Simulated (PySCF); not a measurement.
# M06-2X/STO-6G run of [NO2]+ (SMILES O=[N+]=O)

What is the vertical ionisation energy of [NO2]+ at M06-2X/STO-6G? 

Program for the calculation: PySCF 2.14.0.

7 further runs of the same task are left out: 7 set aside as unsound or not needed.

## Step 1: Starting point

[NO2]+: 3 atoms, total charge +1, spin state singlet. SMILES: `O=[N+]=O`. The coordinates come from a PBE0-D4/def2-TZVP relaxation.

Bond lengths: O1–N2 1.110 Å, N2–O3 1.110 Å. Angles: O1–N2–O3 180.0°.

## Step 2: A single-point energy at M06-2X/STO-6G

File run.py:

```python
from pyscf import gto, dft

molecule = gto.M(
    atom='''
O     -0.572980     0.927020    -0.209580
N     -0.000010    -0.000010     0.000000
O      0.572990    -0.927010     0.209580
''',
    charge=1,
    spin=0,
    max_memory=1860,
    verbose=3,
    basis='sto-6g',
)

mf = dft.RKS(molecule)
mf.xc = 'm06-2x'
mf.conv_tol = 1e-10
mf.grids.level = 5
mf.kernel()
if not mf.converged:
    mf = mf.newton().run(mf.mo_coeff, mf.mo_occ)

energy = mf.e_tot
print(f'total energy: {energy:.8f} hartree')
```

Run with:

```
$ OMP_NUM_THREADS=1 python run.py
```

The program printed:

```text
converged SCF energy = -203.761618627902
total energy: -203.76161863 hartree
```

It took 1.6 s on 1 thread of AMD EPYC 9R45 (Zen 5), shared host; peak memory 0.18 GiB.

## Step 3: Doublet [NO2]2+ at the same level

File job.py:

```python
from pyscf import gto, dft

system = gto.M(
    atom='''
O     -1.082775     1.751814    -0.396049
N     -0.000019    -0.000019     0.000000
O      1.082794    -1.751795     0.396049
''',
    charge=2,
    unit='bohr',
    max_memory=1860,
    verbose=3,
    spin=1,
    basis='sto-6g',
)

mf = dft.UKS(system)
mf.xc = 'm06-2x'
mf.grids.level = 5
mf.conv_tol = 1e-10
mf.kernel()
if not mf.converged:
    mf = mf.newton().run(mf.mo_coeff, mf.mo_occ)

e_final = mf.e_tot
print('Final energy', e_final)
```

Run with:

```
$ OMP_NUM_THREADS=1 python job.py
```

The program printed:

```text
converged SCF energy = -202.837946330268  <S^2> = 0.78874245  2S+1 = 2.0383743
Final energy -202.83794633026778
```

Wall time 2.5 s (1 thread of AMD EPYC 9R45 (Zen 5), shared host); peak memory 0.19 GiB.

## Step 4: What came out

At M06-2X/STO-6G:

| quantity | value |
| --- | --- |
| singlet [NO2]+: total energy | -203.76162 Eh |
| singlet [NO2]+: HOMO energy | -21.94 eV |
| singlet [NO2]+: LUMO energy | -9.74 eV |
| singlet [NO2]+: HOMO–LUMO gap | 12.20 eV |
| doublet [NO2]2+: total energy | -202.83795 Eh |
| doublet [NO2]2+: HOMO energy (highest over α and β) | -34.59 eV |
| doublet [NO2]2+: LUMO energy (lowest over α and β) | -28.42 eV |
| doublet [NO2]2+: ⟨S²⟩ | 0.789 |
| vertical ionisation energy (to the doublet dication) | 25.134 eV |

**Reading.** Removing an electron at fixed nuclei costs 25.13 eV (2425 kJ/mol). −ε(HOMO) before ionisation, 21.94 eV, is 3.20 eV below this ionisation energy. In a minimal basis such a difference can be off by several eV, whatever the method.
